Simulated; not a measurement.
System: difluoroborane, sum formula BHF2, net charge 0, singlet state. SMILES: FBF
Structure (B3LYP-D3(BJ)/def2-TZVP minimum search):
```
B
F 1 1.3177
F 1 1.3177 2 118.08
H 1 1.1868 2 120.96 3 -180.00
```
Charge 0, spin multiplicity 1.

Computed values are from the program. Correlated levels leave the core frozen unless marked. Open shells are spin-unrestricted. Spin-orbit coupling is left out. Non-relativistic. CBS(X,Y): correlation extrapolated as X^-3; Hartree-Fock from the larger set. The bracket is a focal-point correction in the basis named.

**Question.** What is the dipole moment at CCSD(T)/aug-cc-pVDZ?

**Answer.** 0.94 D.

**Question.** What is the atomisation energy De at CCSD(T)/CBS(aug-cc-pVTZ,aug-cc-pVQZ)?

**Answer.** 410.4 kcal/mol.

**Question.** What is the vertical ionisation energy (to the doublet) at RI-MP2/CBS(aug-cc-pVTZ,aug-cc-pVQZ)+[CCSD(T)-MP2]/aug-cc-pVTZ?

**Answer.** 14.56 eV.

**Question.** What is the vertical triplet-singlet gap at RI-MP2/CBS(aug-cc-pVTZ,aug-cc-pVQZ)+[CCSD(T)-MP2]/aug-cc-pVTZ?

**Answer.** 8.26 eV.

**Question.** What is the total energy at CCSD(T)/CBS(aug-cc-pVTZ,aug-cc-pVQZ)?

**Answer.** -225.0880 Eh.
